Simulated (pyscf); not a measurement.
H₃C–B(CH₃)–CH₃ (SMILES CB(C)C) + NH₃ (SMILES N) → CH₄ (SMILES C) + H₃C–B(CH₃)–NH₂ (SMILES CB(C)N), a four-centre exchange (singlet surface; B–C, H–N broken, C–H, B–N formed). Optimised with ωB97X-D3(BJ)/def2-SVP in PySCF. Energies in eV from the separated reactants.

GFN2-xTB: tblite. 

Question: In single points GFN2-xTB puts the saddle at 0.95 eV and the reaction energy at -1.51 eV. Should these be trusted to within a few kcal/mol? Compare with ωB97M-D3(BJ)/def2-TZVP.

Answer: ωB97M-D3(BJ)/def2-TZVP gives ΔE‡ = 0.97 eV and ΔE = -1.41 eV. GFN2-xTB lies 0.02 eV under it in the barrier and 0.10 eV under it in the reaction energy, so on this step it holds to within 0.13 eV. ωB97M-D3(BJ)/def2-TZVP has limits of its own. On the reactant side the descent ends in an adduct with a B–N contact, 0.68 eV under the separated species and 1.68 eV under the saddle at ωB97X-D3(BJ)/def2-TZVP. What is counted as formed (B–N) is already present as a longer contact in the reactant adduct; forming that adduct is a step of its own. This is the saddle that the search found; another between the same sides may lie lower.
